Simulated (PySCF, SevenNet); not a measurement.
For zinc-blende AlN (metastable phase), the machine-learned potential SevenNet-0 (trained on PBE and PBE+U data) gives:

| Quantity | Result |
|---|---|
| lattice parameter a | 4.400 Å |
| bulk modulus B0 | 201 GPa |

Problem. What does MP2 (GTH pseudopotentials, Gaussian basis; PySCF) give for the same quantities?

Solution. 
- lattice constant a: 4.364 Å (shrinks by 0.8 %)
- bulk modulus: 203 GPa (stays essentially unchanged)

Changes are worked out from the printed values.

Unless a cell is named, each level is at its own relaxed cell (SevenNet-0 10.65, MP2 10.39 Å³/atom).
